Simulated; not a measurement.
System: C3H8ClSi, net charge 0, doublet state. It need not be the lowest isomer of its formula. 
Geometry from a B3LYP-D3(BJ)/def2-TZVP optimisation:
SMILES: [CH2][Si](C)(C)Cl
```xyz
13

Si    -0.0644     0.1079    -0.3387
Cl     0.1488    -0.6026     1.6240
C     -1.6842    -0.4893    -0.9697
C      1.3491    -0.5981    -1.3284
C     -0.0176     1.9696    -0.2504
H     -1.8047    -1.4527    -1.4531
H     -2.6085     0.0577    -0.8190
H      1.3107    -1.6887    -1.3385
H      2.3079    -0.2978    -0.9025
H      1.3066    -0.2450    -2.3616
H     -0.1023     2.4023    -1.2502
H     -0.8395     2.3513     0.3576
H      0.9185     2.3127     0.1935
```
Charge 0, spin multiplicity 2.


Property: enthalpy of formation at 298 K (from the atomisation energy, B3LYP-D3(BJ)/def2-TZVP harmonic zero-point and thermal terms from the program, and the atoms' enthalpies of formation in the G2/97 table, which holds older values for B and Si; no spin-orbit terms, and no core term in the frozen-core levels), in kJ/mol. Correlated levels leave the core frozen unless marked. UHF or UKS for open shells. No spin-orbit coupling. No relativistic terms. The coupled-cluster limit lacks core correlation, which all-electron functionals hold. Basis-set limits of correlation are two-point, X^-3; Hartree-Fock from the larger set.

```
level                            program  enthalpy of formation at 298 K (kJ/mol)
------------------------  --------------  ---------------------------------------
revPBE-D3(BJ)/def2-TZVPD  unnamed + dftd3                                    -97.3
r2SCAN/def2-TZVPD                unnamed                                   -165.9
```

### Question
Predict the CCSD(T)/CBS(cc-pV(T+d)Z,cc-pV(Q+d)Z) result.

### Answer
-147.1 kJ/mol, so r2SCAN/def2-TZVPD differs from it by -18.8 kJ/mol.
